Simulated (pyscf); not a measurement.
`[OH][SiH3]` + `[OH][Zn][OH]` → `[OH][SiH2][O][Zn][OH]` + `[H][H]`, a multi-bond step (singlet surface; H–O, O–Zn, H–Si broken, O–Zn, H–H, O–Si formed). PySCF, gas phase, ωB97X-D3(BJ)/def2-SVP geometries. Energies in kcal/mol from the separated reactants.

GFN2-xTB: tblite. 

Task: In single points GFN2-xTB puts the saddle at 10.3 kcal/mol and the reaction energy at -29.1 kcal/mol. Should these be trusted to within a few kcal/mol? Compare with ωB97M-D3(BJ)/def2-TZVP.

Result: ωB97M-D3(BJ)/def2-TZVP gives ΔE‡ = 9.4 kcal/mol and ΔE = -27.8 kcal/mol. GFN2-xTB lies 0.9 kcal/mol over it in the barrier and 1.3 kcal/mol under it in the reaction energy, so on this step it holds to within 3.0 kcal/mol. ωB97M-D3(BJ)/def2-TZVP has limits of its own. On the reactant side the descent ends in an adduct with a O–Zn, O–Si contact, 17.0 kcal/mol under the separated species and 24.1 kcal/mol under the saddle at ωB97X-D3(BJ)/def2-TZVP. On the product side the descent ends in a weakly bound pair of the two products (not fully relaxed), 0.9 kcal/mol under the separated species and 38.6 kcal/mol under the saddle at ωB97X-D3(BJ)/def2-TZVP. What is counted as formed (O–Zn, O–Si) is already present as a longer contact in the reactant adduct; forming that adduct is a step of its own. At the saddle there is also a short H–Si contact that neither side keeps. At ωB97X-D3(BJ)/def2-TZVP the barrier from the zero used here is 7.1 kcal/mol. In HO–SiH₂–O–Zn–OH silicon and zinc sit close to each other because they share the bridging oxygen, not through a dative bond. This is the saddle that the search found; another between the same sides may lie lower. In the def2 sets elements up to Kr have no core potential.
